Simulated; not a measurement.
**Molecular dynamics of BH₅OS**

input.yaml

```yaml
crystal:
  periodic: [false, false, false]
  atoms:
    - { symbol: B, position_ang: [-0.525583, -0.241713, -0.488047] }
    - { symbol: O, position_ang: [0.710835, 0.587617, -0.768262] }
    - { symbol: H, position_ang: [-0.42073, -1.392145, -0.798606] }
    - { symbol: H, position_ang: [-1.556957, 0.345024, -0.675994] }
    - { symbol: H, position_ang: [0.767507, 0.573217, 0.496207] }
    - { symbol: S, position_ang: [-0.120702, -0.101948, 1.619335] }
    - { symbol: H, position_ang: [0.525568, 1.433645, -1.152349] }
    - { symbol: H, position_ang: [0.620164, -1.203598, 1.767715] }
basis:
  gaussian: { orbitals: def2-SVP }
hamiltonian:
  xc: hf
md:
  timestep: 0.5
  n_steps: 200
  ensemble: nve
  temperature: 100.0
  initial_velocities: maxwell_boltzmann
  seed: 5848
```

Run as:

```bash
$ dft run input.yaml --threads 1 --pin off --max-ram 2048MiB --backend cpu --events-out ev --progress --plain --runs-dir out
```

It starts at the highest image of a converged band. Of that band: Neighbouring images differ by up to 1.2 eV, so the band resolves the path poorly. A vibrational analysis at the climbing image gives one clearly imaginary mode, 1768i cm⁻¹: a first-order saddle point.

Output, in part (one step line in 3, the closing report, with atoms numbered from 0):

```
md step     0: t =     0.00 fs  T =   100.0 K  F+E_penalty+E_count = -13599.02687386 eV  E_kin = 0.077556 eV  conserved = -13598.94931786 eV  (32 SCF iters)
md step     3: t =     1.50 fs  T =    89.2 K  F+E_penalty+E_count = -13599.01839328 eV  E_kin = 0.069177 eV  conserved = -13598.94921677 eV  (34 SCF iters)
md step     6: t =     3.00 fs  T =    71.3 K  F+E_penalty+E_count = -13599.00441169 eV  E_kin = 0.055315 eV  conserved = -13598.94909627 eV  (34 SCF iters)
md step     9: t =     4.50 fs  T =    66.2 K  F+E_penalty+E_count = -13599.00046901 eV  E_kin = 0.051380 eV  conserved = -13598.94908888 eV  (34 SCF iters)
md step    12: t =     6.00 fs  T =    78.9 K  F+E_penalty+E_count = -13599.01021026 eV  E_kin = 0.061224 eV  conserved = -13598.94898616 eV  (34 SCF iters)
md step    15: t =     7.50 fs  T =   131.8 K  F+E_penalty+E_count = -13599.05084043 eV  E_kin = 0.102239 eV  conserved = -13598.94860159 eV  (33 SCF iters)
md step    18: t =     9.00 fs  T =   293.2 K  F+E_penalty+E_count = -13599.17574315 eV  E_kin = 0.227375 eV  conserved = -13598.94836819 eV  (34 SCF iters)
md step    21: t =    10.50 fs  T =   579.1 K  F+E_penalty+E_count = -13599.40040557 eV  E_kin = 0.449161 eV  conserved = -13598.95124497 eV  (33 SCF iters)
md step    24: t =    12.00 fs  T =   625.0 K  F+E_penalty+E_count = -13599.43599874 eV  E_kin = 0.484704 eV  conserved = -13598.95129484 eV  (32 SCF iters)
md step    27: t =    13.50 fs  T =   747.7 K  F+E_penalty+E_count = -13599.52940711 eV  E_kin = 0.579857 eV  conserved = -13598.94955025 eV  (33 SCF iters)
md step    30: t =    15.00 fs  T =   995.7 K  F+E_penalty+E_count = -13599.72695087 eV  E_kin = 0.772205 eV  conserved = -13598.95474602 eV  (33 SCF iters)
md step    33: t =    16.50 fs  T =   691.8 K  F+E_penalty+E_count = -13599.48492266 eV  E_kin = 0.536559 eV  conserved = -13598.94836414 eV  (34 SCF iters)
md step    36: t =    18.00 fs  T =   693.5 K  F+E_penalty+E_count = -13599.48539983 eV  E_kin = 0.537851 eV  conserved = -13598.94754922 eV  (34 SCF iters)
md step    39: t =    19.50 fs  T =  1114.7 K  F+E_penalty+E_count = -13599.81940611 eV  E_kin = 0.864508 eV  conserved = -13598.95489786 eV  (32 SCF iters)
md step    42: t =    21.00 fs  T =   970.4 K  F+E_penalty+E_count = -13599.70231094 eV  E_kin = 0.752627 eV  conserved = -13598.94968367 eV  (32 SCF iters)
md step    45: t =    22.50 fs  T =  1118.4 K  F+E_penalty+E_count = -13599.82138597 eV  E_kin = 0.867381 eV  conserved = -13598.95400482 eV  (32 SCF iters)
md step    48: t =    24.00 fs  T =  1198.0 K  F+E_penalty+E_count = -13599.88260684 eV  E_kin = 0.929154 eV  conserved = -13598.95345305 eV  (33 SCF iters)
md step    51: t =    25.50 fs  T =   821.9 K  F+E_penalty+E_count = -13599.58437437 eV  E_kin = 0.637414 eV  conserved = -13598.94696071 eV  (34 SCF iters)
md step    54: t =    27.00 fs  T =   978.2 K  F+E_penalty+E_count = -13599.70849441 eV  E_kin = 0.758635 eV  conserved = -13598.94985974 eV  (34 SCF iters)
md step    57: t =    28.50 fs  T =  1147.2 K  F+E_penalty+E_count = -13599.84813780 eV  E_kin = 0.889692 eV  conserved = -13598.95844539 eV  (31 SCF iters)
md step    60: t =    30.00 fs  T =   778.8 K  F+E_penalty+E_count = -13599.54703722 eV  E_kin = 0.604014 eV  conserved = -13598.94302361 eV  (33 SCF iters)
md step    63: t =    31.50 fs  T =  1150.4 K  F+E_penalty+E_count = -13599.85027483 eV  E_kin = 0.892236 eV  conserved = -13598.95803901 eV  (32 SCF iters)
md step    66: t =    33.00 fs  T =   833.7 K  F+E_penalty+E_count = -13599.59543910 eV  E_kin = 0.646612 eV  conserved = -13598.94882748 eV  (31 SCF iters)
md step    69: t =    34.50 fs  T =   722.6 K  F+E_penalty+E_count = -13599.50784834 eV  E_kin = 0.560457 eV  conserved = -13598.94739177 eV  (32 SCF iters)
md step    72: t =    36.00 fs  T =  1061.3 K  F+E_penalty+E_count = -13599.77875759 eV  E_kin = 0.823075 eV  conserved = -13598.95568267 eV  (32 SCF iters)
md step    75: t =    37.50 fs  T =   800.5 K  F+E_penalty+E_count = -13599.56910238 eV  E_kin = 0.620855 eV  conserved = -13598.94824704 eV  (31 SCF iters)
md step    78: t =    39.00 fs  T =  1009.1 K  F+E_penalty+E_count = -13599.73746502 eV  E_kin = 0.782624 eV  conserved = -13598.95484072 eV  (32 SCF iters)
md step    81: t =    40.50 fs  T =  1178.0 K  F+E_penalty+E_count = -13599.86657341 eV  E_kin = 0.913590 eV  conserved = -13598.95298361 eV  (32 SCF iters)
md step    84: t =    42.00 fs  T =   963.1 K  F+E_penalty+E_count = -13599.69439657 eV  E_kin = 0.746965 eV  conserved = -13598.94743159 eV  (33 SCF iters)
md step    87: t =    43.50 fs  T =  1216.9 K  F+E_penalty+E_count = -13599.89470491 eV  E_kin = 0.943799 eV  conserved = -13598.95090581 eV  (32 SCF iters)
md step    90: t =    45.00 fs  T =  1329.4 K  F+E_penalty+E_count = -13599.98908269 eV  E_kin = 1.030999 eV  conserved = -13598.95808332 eV  (32 SCF iters)
md step    93: t =    46.50 fs  T =   993.0 K  F+E_penalty+E_count = -13599.71539491 eV  E_kin = 0.770100 eV  conserved = -13598.94529509 eV  (33 SCF iters)
md step    96: t =    48.00 fs  T =  1279.4 K  F+E_penalty+E_count = -13599.94871347 eV  E_kin = 0.992242 eV  conserved = -13598.95647162 eV  (32 SCF iters)
md step    99: t =    49.50 fs  T =   970.7 K  F+E_penalty+E_count = -13599.70172310 eV  E_kin = 0.752831 eV  conserved = -13598.94889221 eV  (34 SCF iters)
md step   102: t =    51.00 fs  T =   911.5 K  F+E_penalty+E_count = -13599.65483767 eV  E_kin = 0.706931 eV  conserved = -13598.94790665 eV  (35 SCF iters)
md step   105: t =    52.50 fs  T =  1196.9 K  F+E_penalty+E_count = -13599.88505860 eV  E_kin = 0.928305 eV  conserved = -13598.95675378 eV  (33 SCF iters)
md step   108: t =    54.00 fs  T =   879.2 K  F+E_penalty+E_count = -13599.62815380 eV  E_kin = 0.681862 eV  conserved = -13598.94629204 eV  (32 SCF iters)
md step   111: t =    55.50 fs  T =  1036.5 K  F+E_penalty+E_count = -13599.75919798 eV  E_kin = 0.803838 eV  conserved = -13598.95536010 eV  (32 SCF iters)
md step   114: t =    57.00 fs  T =   983.4 K  F+E_penalty+E_count = -13599.71416648 eV  E_kin = 0.762677 eV  conserved = -13598.95148957 eV  (33 SCF iters)
md step   117: t =    58.50 fs  T =   805.1 K  F+E_penalty+E_count = -13599.57170900 eV  E_kin = 0.624434 eV  conserved = -13598.94727535 eV  (35 SCF iters)
md step   120: t =    60.00 fs  T =  1111.1 K  F+E_penalty+E_count = -13599.81381886 eV  E_kin = 0.861749 eV  conserved = -13598.95207024 eV  (33 SCF iters)
md step   123: t =    61.50 fs  T =  1172.4 K  F+E_penalty+E_count = -13599.86395458 eV  E_kin = 0.909239 eV  conserved = -13598.95471511 eV  (32 SCF iters)
md step   126: t =    63.00 fs  T =  1071.3 K  F+E_penalty+E_count = -13599.78040847 eV  E_kin = 0.830843 eV  conserved = -13598.94956576 eV  (33 SCF iters)
md step   129: t =    64.50 fs  T =  1285.1 K  F+E_penalty+E_count = -13599.95119023 eV  E_kin = 0.996675 eV  conserved = -13598.95451540 eV  (32 SCF iters)
md step   132: t =    66.00 fs  T =  1037.0 K  F+E_penalty+E_count = -13599.75288508 eV  E_kin = 0.804243 eV  conserved = -13598.94864256 eV  (35 SCF iters)
md step   135: t =    67.50 fs  T =  1092.7 K  F+E_penalty+E_count = -13599.79627949 eV  E_kin = 0.847471 eV  conserved = -13598.94880817 eV  (35 SCF iters)
md step   138: t =    69.00 fs  T =  1343.5 K  F+E_penalty+E_count = -13599.99887524 eV  E_kin = 1.041979 eV  conserved = -13598.95689579 eV  (33 SCF iters)
md step   141: t =    70.50 fs  T =  1095.5 K  F+E_penalty+E_count = -13599.79628380 eV  E_kin = 0.849592 eV  conserved = -13598.94669219 eV  (32 SCF iters)
md step   144: t =    72.00 fs  T =  1273.2 K  F+E_penalty+E_count = -13599.94258015 eV  E_kin = 0.987464 eV  conserved = -13598.95511591 eV  (34 SCF iters)
md step   147: t =    73.50 fs  T =  1069.5 K  F+E_penalty+E_count = -13599.78096069 eV  E_kin = 0.829500 eV  conserved = -13598.95146086 eV  (34 SCF iters)
md step   150: t =    75.00 fs  T =   798.0 K  F+E_penalty+E_count = -13599.56607300 eV  E_kin = 0.618930 eV  conserved = -13598.94714250 eV  (34 SCF iters)
md step   153: t =    76.50 fs  T =  1011.6 K  F+E_penalty+E_count = -13599.73819240 eV  E_kin = 0.784560 eV  conserved = -13598.95363258 eV  (33 SCF iters)
md step   156: t =    78.00 fs  T =   912.9 K  F+E_penalty+E_count = -13599.65849450 eV  E_kin = 0.707986 eV  conserved = -13598.95050820 eV  (32 SCF iters)
md step   159: t =    79.50 fs  T =  1008.5 K  F+E_penalty+E_count = -13599.73397469 eV  E_kin = 0.782190 eV  conserved = -13598.95178487 eV  (32 SCF iters)
md step   162: t =    81.00 fs  T =  1251.2 K  F+E_penalty+E_count = -13599.92492659 eV  E_kin = 0.970403 eV  conserved = -13598.95452357 eV  (33 SCF iters)
md step   165: t =    82.50 fs  T =  1047.0 K  F+E_penalty+E_count = -13599.76040919 eV  E_kin = 0.811978 eV  conserved = -13598.94843142 eV  (35 SCF iters)
md step   168: t =    84.00 fs  T =  1154.0 K  F+E_penalty+E_count = -13599.84526293 eV  E_kin = 0.895004 eV  conserved = -13598.95025859 eV  (34 SCF iters)
md step   171: t =    85.50 fs  T =  1272.3 K  F+E_penalty+E_count = -13599.94300333 eV  E_kin = 0.986750 eV  conserved = -13598.95625293 eV  (32 SCF iters)
md step   174: t =    87.00 fs  T =   998.4 K  F+E_penalty+E_count = -13599.72210246 eV  E_kin = 0.774283 eV  conserved = -13598.94781948 eV  (32 SCF iters)
md step   177: t =    88.50 fs  T =  1206.5 K  F+E_penalty+E_count = -13599.89040911 eV  E_kin = 0.935703 eV  conserved = -13598.95470646 eV  (32 SCF iters)
md step   180: t =    90.00 fs  T =  1063.2 K  F+E_penalty+E_count = -13599.77561452 eV  E_kin = 0.824601 eV  conserved = -13598.95101307 eV  (34 SCF iters)
md step   183: t =    91.50 fs  T =   906.4 K  F+E_penalty+E_count = -13599.65057072 eV  E_kin = 0.702943 eV  conserved = -13598.94762765 eV  (36 SCF iters)
md step   186: t =    93.00 fs  T =  1144.9 K  F+E_penalty+E_count = -13599.84316336 eV  E_kin = 0.887938 eV  conserved = -13598.95522493 eV  (35 SCF iters)
md step   189: t =    94.50 fs  T =   926.7 K  F+E_penalty+E_count = -13599.66860675 eV  E_kin = 0.718679 eV  conserved = -13598.94992817 eV  (33 SCF iters)
md step   192: t =    96.00 fs  T =   900.8 K  F+E_penalty+E_count = -13599.64964339 eV  E_kin = 0.698631 eV  conserved = -13598.95101200 eV  (33 SCF iters)
md step   195: t =    97.50 fs  T =  1012.0 K  F+E_penalty+E_count = -13599.73904785 eV  E_kin = 0.784900 eV  conserved = -13598.95414774 eV  (32 SCF iters)
md step   198: t =    99.00 fs  T =   786.8 K  F+E_penalty+E_count = -13599.55774748 eV  E_kin = 0.610228 eV  conserved = -13598.94751985 eV  (34 SCF iters)
md step   200: t =   100.00 fs  T =   868.8 K  F+E_penalty+E_count = -13599.62259002 eV  E_kin = 0.673840 eV  conserved = -13598.94875023 eV  (35 SCF iters)
Total energy: -13599.62259002 eV, -499.7769120280 hartree
Atom 0 at    -0.880304    -0.543731     0.212181 Å, force    -0.116805     0.218496     1.315862 eV/Å
Atom 1 at     1.432279     1.243213    -1.936746 Å, force     2.051499     2.474147    -2.925306 eV/Å
Atom 2 at    -0.452858    -1.380905    -0.517641 Å, force     0.431113    -0.180840     0.307664 eV/Å
Atom 3 at    -1.753627     0.145314    -0.259313 Å, force     0.280715     0.122961     0.546159 eV/Å
Atom 4 at     2.432284     1.337843    -1.910469 Å, force    -2.896420    -0.334004     0.015468 eV/Å
Atom 5 at    -0.423385    -0.354858     2.057478 Å, force    -0.637968     0.013194    -2.112008 eV/Å
Atom 6 at     1.185800     1.832470    -2.741150 Å, force     0.796424    -2.173753     2.959825 eV/Å
Atom 7 at     0.504269    -1.301357     2.166973 Å, force     0.091443    -0.140201    -0.107664 eV/Å
Dipole moment:     0.430075     0.113662    -0.463354 e Å
```

All steps were run. The conserved energy stayed within 1.1 meV per atom of its start (net change 0.071 meV per atom), so the integration is sound. The system heated up, since it started high on the potential surface and ran downhill. A run of 0.1 ps of so small a system gives no equilibrium averages. The orbitals stay closed-shell, which can raise the energy where a bond breaks towards radicals; this wasn't checked here.

The step under study would form B1–S6, O2–H5 and break B1–O2, H5–S6. These pairs go: B1–S6 2.15 → 1.91 Å, O2–H5 1.27 → 1.00 Å, B1–O2 1.51 → 3.63 Å, H5–S6 1.58 → 5.17 Å. In the last frame they stand as after the step (other bonds may differ from the relaxed reactants and products). It ends as BH3S + H2O. Pairs count as bonded within 1.25 times the sum of covalent radii (0.12 Å more for H–H).

Last frame:

```xyz
8
Properties=species:S:1:pos:R:3
B -0.880 -0.544 0.212
O 1.432 1.243 -1.937
H -0.453 -1.381 -0.518
H -1.754 0.145 -0.259
H 2.432 1.338 -1.911
S -0.423 -0.355 2.058
H 1.186 1.833 -2.741
H 0.504 -1.301 2.167
```

Run time: 7.1 min on 1 CPU thread of a shared host.
